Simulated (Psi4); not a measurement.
**CH3BO (B(CO)H3) at BP86/heavy-aug-cc-pVDZ (sweep point 3)**

Aim: the vertical ionisation energy of CH3BO (B(CO)H3) at BP86/heavy-aug-cc-pVDZ (sweep point 3), from 2 runs. 

The calculation is run with Psi4 1.11.

**1. Starting point**

The species is CH3BO (6 atoms), meant as a singlet with charge 0. As SMILES, `[H]B([H])([H])<-[C-]#[O+]`. The shape is that of a GFN2-xTB optimisation.

Bond lengths: B1–C2 1.474 Å, C2–O3 1.142 Å, B1–H4 1.187 Å, B1–H5 1.186 Å, B1–H6 1.187 Å. Angles: B1–C2–O3 178.9°, C2–B1–H4 105.5°, C2–B1–H5 107.4°, C2–B1–H6 105.7°, H4–B1–H5 112.6°, H4–B1–H6 112.5°, H5–B1–H6 112.6°.

**2. A single-point energy at BP86/heavy-aug-cc-pVDZ (sweep point 3)**

calc.py

```python
import psi4

psi4.set_memory('1600 MB')
psi4.set_num_threads(1)
psi4.core.set_output_file('run.log', False)

geom = psi4.geometry("""
0 1
B     -0.013250     0.005270    -0.516110
C      0.011910     0.007900     0.957520
O      0.044170    -0.008430     2.099160
H      1.125420     0.004210    -0.852220
H     -0.589380     0.982500    -0.862300
H     -0.578870    -0.991440    -0.826050
symmetry c1
""")

psi4.set_options({
    'basis': 'heavy-aug-cc-pVDZ',
    'puream': True,
    'scf_type': 'pk',
    'dft_radial_points': 99,
    'dft_spherical_points': 590,
})

e, wfn = psi4.energy("bp86", molecule=geom, return_wfn=True)
print(f'bp86 energy: {e:.10f} Eh')
```

The run is started by

```bash
python calc.py
```

run.log:

```text
[...]
  Running in c1 symmetry.
[...]
  Nuclear repulsion =   57.076153612729442
[...]
  Multiplicity = 1
[...]
  Nalpha       = 11
  Nbeta        = 11
[...]
    Number of basis functions: 84
[...]
   @RKS iter   1:  -139.71704401810155   -3.10519e-01   7.45356e-03 DIIS/ADIIS
[...]
   @RKS iter   9:  -139.97867226231475   -1.08860e-08   4.07591e-07 DIIS
[...]
    Orbital Energies [Eh]
    ---------------------
    Doubly Occupied:
       1A    -18.916593     2A    -10.068807     3A     -6.486218
       4A     -1.097667     5A     -0.605146     6A     -0.506310
       7A     -0.457213     8A     -0.457144     9A     -0.366178
      10A     -0.308621    11A     -0.308180
[...]
  @RKS Final Energy:  -139.97867226231475
   => Energetics <=
    Nuclear Repulsion Energy =             57.0761536127294420
    One-Electron Energy =                -301.2394779582135129
    Two-Electron Energy =                 123.2907766686834350
    DFT Exchange-Correlation Energy =     -19.1061245855141202
    Empirical Dispersion Energy =           0.0000000000000000
    VV10 Nonlocal Energy =                  0.0000000000000000
    Total Energy =                       -139.9786722623147455
[...]
 Multipole Moments:
 ------------------------------------------------------------------------------------
     Multipole            Electronic (a.u.)      Nuclear  (a.u.)        Total (a.u.)
 ------------------------------------------------------------------------------------
 L = 1.  Multiply by 2.5417464519 to convert [e a0] to [Debye]
 Dipole X            :          0.0617996           -0.0565855            0.0052141
 Dipole Y            :          0.0127814           -0.0100865            0.0026949
 Dipole Z            :          3.8966256           -3.5122344            0.3843912
 Magnitude           :                                                    0.3844360
[...]
```

The script printed:

```text
bp86 energy: -139.9786722623 Eh
```

Run time: 34 s. Hardware: 1 thread of Intel Xeon at 2.50GHz (Skylake/Cascade Lake), shared host; peak memory 0.72 GiB.

**3. The doublet cation**

ch3bo.py

```python
import psi4

psi4.set_memory(1600000000)
psi4.set_num_threads(1)
psi4.set_output_file('output.dat', False)

m = psi4.geometry("""
1 2
B     -0.013250     0.005270    -0.516110
C      0.011910     0.007900     0.957520
O      0.044170    -0.008430     2.099160
H      1.125420     0.004210    -0.852220
H     -0.589380     0.982500    -0.862300
H     -0.578870    -0.991440    -0.826050
symmetry c1
""")

options = {'basis': 'heavy-aug-cc-pVDZ', 'reference': 'uks', 'puream': True, 'scf_type': 'pk', 'dft_radial_points': 99, 'dft_spherical_points': 590, 'maxiter': 150}
psi4.set_options(options)

energy_value, wavefunction = psi4.energy("BP86", molecule=m, return_wfn=True)
print('E =', round(energy_value, 9))
for k, v in sorted(psi4.core.scalar_variables().items()):
    print(f'{k:45s} {v:18.10f}')
```

The run is started by

```bash
python ch3bo.py
```

output.dat:

```text
[...]
  Running in c1 symmetry.
[...]
  Nuclear repulsion =   57.076153612729442
[...]
  Multiplicity = 2
[...]
  Nalpha       = 11
  Nbeta        = 10
[...]
    Number of basis functions: 84
[...]
   @UKS iter   1:  -139.39347325151641    1.30515e-02   5.36874e-03 DIIS/ADIIS
[...]
   @UKS iter  19:  -139.53202990773326   -1.37745e-08   1.37241e-07 DIIS
[...]
   @S^2 Observed:                7.547717788E-01
[...]
    Orbital Energies [Eh]
    ---------------------
    Alpha Occupied:
       1A    -19.193675     2A    -10.336695     3A     -6.816412
       4A     -1.360045     5A     -0.901115     6A     -0.765769
       7A     -0.723936     8A     -0.712278     9A     -0.676019
      10A     -0.636280    11A     -0.602763
    Alpha Virtual:
      12A     -0.365780    13A     -0.353718    14A     -0.191019
      15A     -0.146050    16A     -0.133927    17A     -0.126752
      18A     -0.124544    19A     -0.122085    20A     -0.121075
      21A     -0.065011    22A     -0.063171    23A     -0.061893
      24A     -0.030452    25A     -0.000374    26A      0.012767
[...]
  @UKS Final Energy:  -139.53202990773326
   => Energetics <=
    Nuclear Repulsion Energy =             57.0761536127294420
    One-Electron Energy =                -295.0097540897822910
    Two-Electron Energy =                 117.1734771448412573
    DFT Exchange-Correlation Energy =     -18.7719065755216761
    Empirical Dispersion Energy =           0.0000000000000000
    VV10 Nonlocal Energy =                  0.0000000000000000
    Total Energy =                       -139.5320299077332606
[...]
 Multipole Moments:
 ------------------------------------------------------------------------------------
     Multipole            Electronic (a.u.)      Nuclear  (a.u.)        Total (a.u.)
 ------------------------------------------------------------------------------------
 L = 1.  Multiply by 2.5417464519 to convert [e a0] to [Debye]
 Dipole X            :         -0.0501223           -0.0565855           -0.1067078
 Dipole Y            :          0.1471149           -0.0100865            0.1370285
 Dipole Z            :          2.1304376           -3.5122344           -1.3817967
 Magnitude           :                                                    1.3926685
[...]
```

Standard output:

```text
E = -139.532029908
CURRENT ENERGY                                   -139.5320299077
CURRENT REFERENCE ENERGY                         -139.5320299077
DD SOLVATION ENERGY                                 0.0000000000
DFT FUNCTIONAL TOTAL ENERGY                      -139.5320299077
DFT TOTAL ENERGY                                 -139.5320299077
DFT VV10 ENERGY                                     0.0000000000
DFT XC ENERGY                                     -18.7719065755
GRID ELECTRONS ALPHA                               11.0000000792
GRID ELECTRONS BETA                                10.0000000701
GRID ELECTRONS TOTAL                               21.0000001493
NUCLEAR REPULSION ENERGY                           57.0761536127
ONE-ELECTRON ENERGY                              -295.0097540898
PCM POLARIZATION ENERGY                             0.0000000000
PE ENERGY                                           0.0000000000
SCF ITERATION ENERGY                             -139.5320299077
SCF ITERATIONS                                     19.0000000000
SCF TOTAL ENERGY                                 -139.5320299077
TWO-ELECTRON ENERGY                               117.1734771448
XC GRID RADIAL POINTS                              99.0000000000
XC GRID SPHERICAL POINTS                          590.0000000000
XC GRID TOTAL POINTS                           338152.0000000000
```

Run time: 74 s. Hardware: 1 thread of Intel Xeon at 2.50GHz (Skylake/Cascade Lake), shared host; peak memory 0.72 GiB.

**4. Summary of results**

Level: BP86/heavy-aug-cc-pVDZ (sweep point 3).

```
                                          quantity          value
                       singlet CH3BO: total energy  -139.97867 Eh
                      singlet CH3BO: dipole moment         0.98 D
                        singlet CH3BO: HOMO energy       -8.39 eV
                        singlet CH3BO: LUMO energy       -2.55 eV
                      singlet CH3BO: HOMO–LUMO gap        5.83 eV
                      doublet cation: total energy  -139.53203 Eh
doublet cation: HOMO energy (highest over α and β)      -15.99 eV
 doublet cation: LUMO energy (lowest over α and β)      -15.89 eV
                              doublet cation: ⟨S²⟩          0.755
vertical ionisation energy (to the doublet cation)      12.154 eV
```

**Reading.** The vertical ionisation energy comes to 12.15 eV (1173 kJ/mol). −ε(HOMO) before ionisation, 8.39 eV, is 3.77 eV below this ionisation energy.
